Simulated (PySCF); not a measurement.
methyl ethyl ether (C$_{3}$H$_{8}$O), singlet, at a GFN2-xTB geometry. Base run: PBE/3-21G (PySCF).

PySCF was given this input:
```python
from pyscf import gto, scf, dft

mol = gto.Mole()
mol.atom = '''
    O     0.02217187   -0.70637156   -0.00891756
    C    -0.00191006    0.70379066    0.00906344
    C     1.31940794   -1.23577614   -0.00427645
    C    -1.44920700    1.16750381    0.00224778
    H     0.51537054    1.07502478    0.90896197
    H     0.53111673    1.09799856   -0.87167144
    H     1.21557456   -2.31874503   -0.01916715
    H     1.88715969   -0.91090045   -0.88622004
    H     1.87140251   -0.93389025    0.89565558
    H    -1.94985378    0.79906787   -0.88859537
    H    -1.96544310    0.77632297    0.87429802
    H    -1.49244744    2.25298407    0.01587030
'''
mol.basis = '3-21g'
mol.verbose = 4
mol.build()

mf = dft.RKS(mol)
mf.xc = 'pbe'
mf.kernel()
mf.analyze()
```

Variants of this job, named by their change:

```tsv
change	ΔE vs base (kcal/mol)	<S^2>	SCF cycles	dipole (D)	outcome
base	0.000	0.000	9	1.13	converged
charge = 2; multiplicity = 1	-	-	17	-	not converged
reference = unrestricted	0.000	0.000	9	1.13	converged
charge = 0; multiplicity = 3	175.8	2.002	11	0.48	converged
charge = -1; multiplicity = 2	114.4	0.751	13	-	converged
charge = 0; multiplicity = 5	420.7	6.003	15	1.52	converged
charge = 1; multiplicity = 2; reference = restricted open-shell	-	-	12	-	not converged
charge = 1; multiplicity = 4	?	?	15	-	converged
charge = 1; multiplicity = 2	209.4	0.752	12	-	converged
```

Task: Complete the blanks.

Result: 
- charge = 1; multiplicity = 4, ΔE vs base (kcal/mol): 433.2
- charge = 1; multiplicity = 4, <S^2>: 3.753

Open shells are given as the SCF converged; they aren't shown to be the lowest states, and a large step between rows can be another state.

All states are at the same geometry, so the differences are vertical. Another spin state of an ion may lie lower. Anions depend strongly on diffuse functions, and one that lies above the neutral species isn't bound at this level. A row whose <S^2> is well above S(S+1) is a mixture of spin states.
